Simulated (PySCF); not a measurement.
Compound: C4H7O (doublet state).
Z-matrix (Å and degrees, GFN2-xTB geometry), rows numbered from 1:
```
C 
O   1  1.3386
C   2  1.3525  1  124.10
C   3  1.3386  2  126.29  1    -1.21
C   3  1.5023  2  110.41  1   179.03
H   1  1.0701  2  114.26  3  -177.93
H   1  1.0709  2  122.77  3    -6.12
H   4  1.0724  3  120.17  2   179.90
H   4  1.0736  3  123.39  2    -0.60
H   5  1.0887  3  110.06  2   -58.96
H   5  1.0846  3  110.55  2  -179.71
H   5  1.0888  3  109.94  2    59.67
```

The hyperfine couplings belong to this conformer and change with its torsions.

As a line formula: `[CH2]OC(=C)C` [radical].

Theory: PySCF, UKS B3LYP, pcH-1 on C H O, non-relativistic, mean-field spin-orbit, GIAO. The structure is a single GFN2-xTB conformer in the gas phase; no vibrational or solvent corrections. Couplings are sensitive to structure, and on GFN2-xTB geometries they can be far from those on DFT ones. Stability of the SCF solution: not tested.

Problem. Predict the first-order ENDOR lines of H7, H6, H9, H8 and H10/H11/H12 under fast tumbling at B = 1214.8 mT (Q band).

Solution. For S = 1/2 in fast tumbling each set of equivalent nuclei gives two lines, ν± = |νn ± a/2| to first order, with νn = g_N μN B/h and μN/h = 7.62259 MHz/T.

```json
{"nuclei": "H7", "isotope": "1H", "g_N": "5.5857", "νn (MHz)": "51.72", "a_iso (MHz)": "-61.59", "lower line (MHz)": "20.93", "upper line (MHz)": "82.52"}
{"nuclei": "H6", "isotope": "1H", "g_N": "5.5857", "νn (MHz)": "51.72", "a_iso (MHz)": "-61.23", "lower line (MHz)": "21.11", "upper line (MHz)": "82.34"}
{"nuclei": "H9", "isotope": "1H", "g_N": "5.5857", "νn (MHz)": "51.72", "a_iso (MHz)": "-7.01", "lower line (MHz)": "48.22", "upper line (MHz)": "55.23"}
{"nuclei": "H8", "isotope": "1H", "g_N": "5.5857", "νn (MHz)": "51.72", "a_iso (MHz)": "-6.90", "lower line (MHz)": "48.27", "upper line (MHz)": "55.17"}
{"nuclei": "H10/H11/H12", "isotope": "1H", "g_N": "5.5857", "νn (MHz)": "51.72", "a_iso (MHz)": "-1.05", "lower line (MHz)": "51.20", "upper line (MHz)": "52.25"}
```

Problem. Which pairs are centred on the nuclear Larmor frequency, and which on half the coupling?

Solution. Centred on νn, since |a| < 2νn: H7, H6, H9, H8 and H10/H11/H12. No pair has |a| > 2νn.

Class means assume fast exchange of nuclei equivalent by connectivity; if that motion is slow, each nucleus keeps its own coupling. H6 and H7 aren't averaged: C1 is flat or nearly so (angle sum 359°), and its turn about the short C1–O2 bond (1.34 Å) is taken as slow.

The Mulliken spin populations are largest on C1 (+0.94), C4 (+0.12) and O2 (+0.08). No atom but C1 exceeds +0.15. The angles at C1 add up to 359.5°, so it is planar; its axial dipolar tensor and the negative couplings of its protons fit spin in a p orbital normal to that plane.

The PySCF run behind this (12 atoms in its input) took 29 s of wall time on one thread of AMD EPYC 7R43, with a peak memory of 0.67 GiB. The host was shared with other jobs, which can slow a run.
